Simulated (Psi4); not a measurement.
# CH5O+ (SMILES C[OH2+]) at SVWN5/def2-TZVP

What is the vertical singlet–triplet gap of CH5O+ at SVWN5/def2-TZVP? 

Program for the calculation: Psi4 1.11.

1 further run of the same task is left out (set aside as unsound or not needed).

### Step 1. The molecule

CH5O+: 7 atoms, total charge +1, spin state singlet. SMILES: `C[OH2+]`. The shape is that of a PBE0-D4/def2-TZVP optimisation.

Bond lengths: C1–O2 1.498 Å, C1–H3 1.086 Å, C1–H4 1.086 Å, C1–H5 1.087 Å, O2–H6 0.974 Å, O2–H7 0.974 Å. Angles: C1–O2–H6 114.4°, C1–O2–H7 114.4°, O2–C1–H3 104.9°, O2–C1–H4 104.9°, O2–C1–H5 108.6°, H6–O2–H7 110.3°, H3–C1–H4 111.4°, H3–C1–H5 113.1°, H4–C1–H5 113.1°.

### Step 2. The energy at SVWN5/def2-TZVP

Contents of job.inp:

```
memory 1600 mb

molecule molecule1 {
  1 1
  C     -0.58619304    -0.83828251    -0.62946777
  O      0.58449229     0.96130368     1.21547184
  H     -0.02532233    -2.70174144     0.02192082
  H     -2.60914486    -0.55293386    -0.43463701
  H      0.11319459    -0.39703146    -2.50993424
  H      0.11130487     2.72196151     0.96413827
  H      2.41166848     0.80672408     1.37250808
  units au
  symmetry c1
}

set globals {
  basis def2-TZVP
  reference rks
  puream true
  e_convergence 1e-09
  d_convergence 1e-08
  scf_type pk
  dft_radial_points 99
  dft_spherical_points 590
}

e_tot = energy('scf', dft_functional={"name": "SVWN5", "x_functionals": {"LDA_X": {}}, "c_functionals": {"LDA_C_VWN": {}}})
```

The run is started by

```
$ psi4 job.inp job.out -n 1
```

job.out:

```text
[...]
  Running in c1 symmetry.
[...]
  Nuclear repulsion =   46.000043810467659
[...]
  Multiplicity = 1
[...]
  Nalpha       = 9
  Nbeta        = 9
[...]
    Number of basis functions: 92
[...]
   @RKS iter   1:  -114.91582131645191    1.56459e-01   7.63962e-03 DIIS/ADIIS
[...]
   @RKS iter  10:  -115.12485918217598   -2.40163e-12   1.74420e-09 DIIS
[...]
    Orbital Energies [Eh]
    ---------------------
    Doubly Occupied:
       1A    -18.991504     2A    -10.081202     3A     -1.306335
       4A     -0.916933     5A     -0.850116     6A     -0.735729
       7A     -0.680245     8A     -0.608277     9A     -0.574047
[...]
  @RKS Final Energy:  -115.12485918217598
   => Energetics <=
    Nuclear Repulsion Energy =             46.0000438104676590
    One-Electron Energy =                -242.7855745638199210
    Two-Electron Energy =                  96.2540410916925850
    DFT Exchange-Correlation Energy =     -14.5933695205163225
    Empirical Dispersion Energy =           0.0000000000000000
    VV10 Nonlocal Energy =                  0.0000000000000000
    Total Energy =                       -115.1248591821759817
[...]
 Multipole Moments:
 ------------------------------------------------------------------------------------
     Multipole            Electronic (a.u.)      Nuclear  (a.u.)        Total (a.u.)
 ------------------------------------------------------------------------------------
 L = 1.  Multiply by 2.5417464519 to convert [e a0] to [Debye]
 Dipole X            :          0.6659268           -0.1717733            0.4941535
 Dipole Y            :          1.0245689           -0.4488828            0.5756861
 Dipole Z            :          1.0534237           -1.1367621           -0.0833384
 Magnitude           :                                                    0.7632480
[...]
```

Wall time 6.3 s (1 thread of AMD EPYC 9R45 (Zen 5), shared host); peak memory 0.61 GiB.

### Step 3. The triplet: energy and forces at USVWN5/def2-TZVP

Contents of ch5o.py:

```python
import psi4

psi4.set_memory('1600 MB')
psi4.set_num_threads(1)
psi4.core.set_output_file('ch5o.out', False)

molecule = psi4.geometry("""
1 3
C     -0.310200    -0.443600    -0.333100
O      0.309300     0.508700     0.643200
H     -0.013400    -1.429700     0.011600
H     -1.380700    -0.292600    -0.230000
H      0.059900    -0.210100    -1.328200
H      0.058900     1.440400     0.510200
H      1.276200     0.426900     0.726300
symmetry c1
no_reorient
no_com
""")

options = {'basis': 'def2-TZVP', 'reference': 'uks', 'puream': True, 'e_convergence': 1e-09, 'd_convergence': 1e-08, 'scf_type': 'pk', 'dft_radial_points': 99, 'dft_spherical_points': 590, 'maxiter': 200}
psi4.set_options(options)

energy_value, wavefunction = psi4.gradient('scf', dft_functional={"name": "SVWN5", "x_functionals": {"LDA_X": {}}, "c_functionals": {"LDA_C_VWN": {}}}, return_wfn=True)
psi4.oeprop(wavefunction, 'DIPOLE', 'LOWDIN_CHARGES', 'MULLIKEN_CHARGES')
print('gradient / Eh bohr^-1')
print(energy_value.np.round(6))
print(f'energy = {wavefunction.energy():.10f} Eh')
for k, v in sorted(psi4.core.scalar_variables().items()):
    print(f'{k:45s} {v:18.10f}')
```

The run is started by

```
$ python ch5o.py
```

ch5o.out, shortened:

```text
[...]
  Running in c1 symmetry.
[...]
  Nuclear repulsion =   46.000043756517087
[...]
  Multiplicity = 3
[...]
  Nalpha       = 10
  Nbeta        = 8
[...]
    Number of basis functions: 92
[...]
   @UKS iter   1:  -114.48053791556789    5.91742e-01   8.69566e-03 DIIS/ADIIS
[...]
   @UKS iter  14:  -114.82261473376664   -4.00746e-12   7.24623e-09 DIIS
[...]
   @S^2 Observed:                2.001245058E+00
[...]
  @UKS Final Energy:  -114.82261473376664
   => Energetics <=
    Nuclear Repulsion Energy =             46.0000437565170870
    One-Electron Energy =                -241.6604380313741558
    Two-Electron Energy =                  95.3293805610315133
    DFT Exchange-Correlation Energy =     -14.4916010199410792
    Empirical Dispersion Energy =           0.0000000000000000
    VV10 Nonlocal Energy =                  0.0000000000000000
    Total Energy =                       -114.8226147337666418
[...]
  -Total Gradient:
     Atom            X                  Y                   Z
    ------   -----------------  -----------------  -----------------
       1        0.051121189483     0.050812449863    -0.050668727030
       2        0.016328544406     0.021793667553     0.010195519690
       3       -0.021852377566     0.017682690897     0.009089336461
       4        0.018749982019    -0.016079986846     0.016300929293
       5       -0.015139366616    -0.008579051046     0.045610617375
       6        0.025787965932    -0.074774017148    -0.006316237290
       7       -0.074996058523     0.009144035698    -0.024211750200
[...]
 Multipole Moments:
 ------------------------------------------------------------------------------------
     Multipole            Electronic (a.u.)      Nuclear  (a.u.)        Total (a.u.)
 ------------------------------------------------------------------------------------
[...]
  Mulliken Charges: (a.u.)
   Center  Symbol    Alpha    Beta     Spin     Total
       1     C     3.62722  2.86342  0.76380 -0.49064
       2     O     4.06939  3.75501  0.31438  0.17560
       3     H     0.38406  0.33518  0.04889  0.28076
       4     H     0.38411  0.33497  0.04914  0.28092
       5     H     0.42946  0.20926  0.22019  0.36128
       6     H     0.55288  0.25109  0.30179  0.19604
       7     H     0.55289  0.25107  0.30181  0.19604
   Total alpha = 10.00000, Total beta =  8.00000, Total charge =  1.00000
  Lowdin Charges: (a.u.)
[...]
```

The script printed:

```text
gradient / Eh bohr^-1
[[ 0.051121  0.050812 -0.050669]
 [ 0.016329  0.021794  0.010196]
 [-0.021852  0.017683  0.009089]
 [ 0.01875  -0.01608   0.016301]
 [-0.015139 -0.008579  0.045611]
 [ 0.025788 -0.074774 -0.006316]
 [-0.074996  0.009144 -0.024212]]
energy = -114.8226147338 Eh
CURRENT ENERGY                                   -114.8226147338
CURRENT REFERENCE ENERGY                         -114.8226147338
DD SOLVATION ENERGY                                 0.0000000000
DFT FUNCTIONAL TOTAL ENERGY                      -114.8226147338
DFT TOTAL ENERGY                                 -114.8226147338
DFT VV10 ENERGY                                     0.0000000000
DFT XC ENERGY                                     -14.4916010199
GRID ELECTRONS ALPHA                               10.0000003249
GRID ELECTRONS BETA                                 8.0000002019
GRID ELECTRONS TOTAL                               18.0000005268
NUCLEAR REPULSION ENERGY                           46.0000437565
ONE-ELECTRON ENERGY                              -241.6604380314
PCM POLARIZATION ENERGY                             0.0000000000
PE ENERGY                                           0.0000000000
SCF ITERATION ENERGY                             -114.8226147338
SCF ITERATIONS                                     14.0000000000
SCF TOTAL ENERGY                                 -114.8226147338
TWO-ELECTRON ENERGY                                95.3293805610
XC GRID RADIAL POINTS                              99.0000000000
XC GRID SPHERICAL POINTS                          590.0000000000
XC GRID TOTAL POINTS                           390708.0000000000
```

Wall time 16 s (1 thread of AMD EPYC 9R45 (Zen 5), shared host); peak memory 0.61 GiB.

### Step 4. Summary of results

Level: SVWN5/def2-TZVP.

| quantity | value |
| --- | --- |
| singlet: total energy | -115.12486 Eh |
| singlet: HOMO energy | -15.62 eV |
| singlet: LUMO energy | -7.44 eV |
| singlet: HOMO–LUMO gap | 8.18 eV |
| triplet: total energy | -114.82261 Eh |
| triplet: HOMO energy (highest over α and β) | -8.57 eV |
| triplet: ⟨S²⟩ | 2.001 |
| triplet: largest force on an atom | 4.531 eV/Å |
| vertical energy of the triplet above the singlet | 8.224 eV |

What this shows: At this shape the triplet lies 8.22 eV (190 kcal/mol) above the singlet.
